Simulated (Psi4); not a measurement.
**H3O+ (oxonium) at CCSD(T)/pcseg-1 (sweep point 6)**

Aim: the vertical singlet–triplet gap of H3O+ (oxonium) at CCSD(T)/pcseg-1 (sweep point 6), from 2 runs. The job is set up through a Python script.

The calculation is run with Psi4 1.11.

### 1 The system as given

H3O+: 4 atoms, total charge +1, spin state singlet. SMILES: `[OH3+]`. Geometry: relaxed at PBE0-D4/def2-TZVP.

Bond lengths: O1–H2 0.978 Å, O1–H3 0.978 Å, O1–H4 0.978 Å. Angles: H2–O1–H3 113.0°, H2–O1–H4 113.0°, H3–O1–H4 113.0°.

### 2 A single-point energy at CCSD(T)/pcseg-1 (sweep point 6)

Contents of h3o.py:

```python
import psi4

psi4.set_memory(1600000000)
psi4.set_num_threads(1)
psi4.core.set_output_file('run.log', False)

m = psi4.geometry("""
1 1
O      0.181970    -0.056700    -0.052760
H      0.219060     0.918440     0.015140
H     -0.408890    -0.368290    -0.767380
H      0.007860    -0.493450     0.805020
units angstrom
symmetry c1
""")

psi4.set_options(dict(puream=True, scf_type='pk', num_frozen_docc=1))

E, wfn = psi4.energy('ccsd(t)/pcseg-1', return_wfn=True)
print(f'ccsd(t)/pcseg-1 energy: {E:.10f} Eh')
```

Run with:

```sh
$ python h3o.py
```

run.log, cut to the lines that bear on the results:

```text
[...]
  Running in c1 symmetry.
[...]
  Nuclear repulsion =   13.956307360664804
[...]
  Multiplicity = 1
[...]
  Nalpha       = 5
  Nbeta        = 5
[...]
    Number of basis functions: 29
[...]
   @RHF iter   1:   -76.23900183213030    4.58128e-02   9.43931e-03 ADIIS/DIIS
[...]
   @RHF iter   9:   -76.27832581597175   -1.32161e-12   9.35712e-09 DIIS
[...]
    Orbital Energies [Eh]
    ---------------------
    Doubly Occupied:
       1A    -20.989462     2A     -1.806316     3A     -1.140569
       4A     -1.140538     5A     -0.954896
[...]
  @RHF Final Energy:   -76.27832581597175
   => Energetics <=
    Nuclear Repulsion Energy =             13.9563073606648036
    One-Electron Energy =                -128.4057038990042940
    Two-Electron Energy =                  38.1710707223677232
    Total Energy =                        -76.2783258159717548
[...]
 Multipole Moments:
 ------------------------------------------------------------------------------------
     Multipole            Electronic (a.u.)      Nuclear  (a.u.)        Total (a.u.)
 ------------------------------------------------------------------------------------
 L = 1.  Multiply by 2.5417464519 to convert [e a0] to [Debye]
 Dipole X            :         -0.0387538           -0.5737000           -0.6124538
 Dipole Y            :          0.0121057            0.1787591            0.1908648
 Dipole Z            :          0.0112101            0.1663531            0.1775632
 Magnitude           :                                                    0.6656258
[...]
      * MP2 total energy                      =  -76.481140728510923
[...]
      * CCSD total energy                     =  -76.491375138473302
[...]
      * CCSD(T) total energy                  =  -76.494289274764057
```

The script printed:

```text
ccsd(t)/pcseg-1 energy: -76.4942892748 Eh
```

It took 3.6 s on 1 thread of Intel Xeon at 2.70GHz, shared host; peak memory 0.19 GiB.

### 3 The triplet at the same level

Contents of calc.py:

```python
import psi4

psi4.set_memory('1600 MB')
psi4.set_num_threads(1)
psi4.core.set_output_file('run.log', False)

mol = psi4.geometry("""
1 3
O      0.181970    -0.056700    -0.052760
H      0.219060     0.918440     0.015140
H     -0.408890    -0.368290    -0.767380
H      0.007860    -0.493450     0.805020
symmetry c1
""")

psi4.set_options(dict(reference='uhf', puream=True, scf_type='pk', num_frozen_docc=1, maxiter=100))

energy_value = psi4.energy("ccsd(t)/pcseg-1", molecule=mol)
print(f'total energy {energy_value:.8f} hartree = {energy_value * 27.211386:.5f} eV')
```

Run with:

```sh
$ python calc.py
```

run.log, cut to the lines that bear on the results:

```text
[...]
  Running in c1 symmetry.
[...]
  Nuclear repulsion =   13.956307360664804
[...]
  Multiplicity = 3
[...]
  Nalpha       = 6
  Nbeta        = 4
[...]
    Number of basis functions: 29
[...]
   @UHF iter   1:   -75.84090756901792    4.43907e-01   1.12074e-02 ADIIS/DIIS
[...]
   @UHF iter  12:   -75.89538140707873   -3.26850e-13   4.34947e-09 DIIS
[...]
   @S^2 Observed:                2.003786780E+00
[...]
    Orbital Energies [Eh]
    ---------------------
    Alpha Occupied:
       1A    -21.234677     2A     -2.062332     3A     -1.324846
       4A     -1.324822     5A     -1.277321     6A     -0.476439
    Alpha Virtual:
       7A     -0.141019     8A     -0.141012     9A      0.311851
      10A      0.311916    11A      0.352509    12A      0.456425
      13A      0.636871    14A      0.636875    15A      1.148156
      16A      1.251771    17A      1.251835    18A      1.741005
      19A      1.870855    20A      1.961473    21A      1.961562
      22A      2.261078    23A      2.261151    24A      2.394974
      25A      2.834876    26A      2.835003    27A      3.217411
[...]
  @UHF Final Energy:   -75.89538140707873
   => Energetics <=
    Nuclear Repulsion Energy =             13.9563073606648036
    One-Electron Energy =                -126.4212077876153160
    Two-Electron Energy =                  36.5695190198717839
    Total Energy =                        -75.8953814070787303
  UHF NO Occupations:
  HONO-2 :    4  A 1.9983607
  HONO-1 :    5  A 1.0000000
[...]
 Multipole Moments:
 ------------------------------------------------------------------------------------
     Multipole            Electronic (a.u.)      Nuclear  (a.u.)        Total (a.u.)
 ------------------------------------------------------------------------------------
 L = 1.  Multiply by 2.5417464519 to convert [e a0] to [Debye]
 Dipole X            :          0.4842946           -0.5737000           -0.0894054
 Dipole Y            :         -0.1509585            0.1787591            0.0278005
 Dipole Z            :         -0.1403265            0.1663531            0.0260266
 Magnitude           :                                                    0.0971780
[...]
      * MP2 total energy                      =  -76.063063082355868
[...]
      * CCSD total energy                     =  -76.080631699895932
[...]
      * CCSD(T) total energy                     =  -76.083807026185340
```

On the terminal:

```text
total energy -76.08380703 hartree = -2070.34584 eV
```

It took 4.5 s on 1 thread of Intel Xeon at 2.70GHz, shared host; peak memory 0.19 GiB.

### 4 Results

Level: CCSD(T)/pcseg-1 (sweep point 6), 1 core orbital frozen.

```
                                                           quantity         value
                                              singlet: total energy  -76.49429 Eh
                       singlet: HOMO energy (Hartree–Fock orbitals)     -25.98 eV
                       singlet: LUMO energy (Hartree–Fock orbitals)      -3.80 eV
                     singlet: HOMO–LUMO gap (Hartree–Fock orbitals)      22.18 eV
                singlet: correlation energy (1 core orbital frozen)    -216.0 mEh
                                            singlet: (T) correction     -2.91 mEh
                                             singlet: T1 diagnostic         0.006
                                              triplet: total energy  -76.08381 Eh
triplet: HOMO energy (Hartree–Fock orbitals) (highest over α and β)     -12.96 eV
 triplet: LUMO energy (Hartree–Fock orbitals) (lowest over α and β)     -11.90 eV
                triplet: correlation energy (1 core orbital frozen)    -188.4 mEh
                                            triplet: (T) correction     -3.18 mEh
                         triplet: ⟨S²⟩ of the reference determinant         2.004
                                             triplet: T1 diagnostic         0.012
                   vertical energy of the triplet above the singlet     11.170 eV
```

At this shape the triplet lies 11.17 eV (258 kcal/mol) above the singlet. The triples (singlet) make up 1.3 % of the correlation energy. The triples (triplet) make up 1.7 % of the correlation energy.
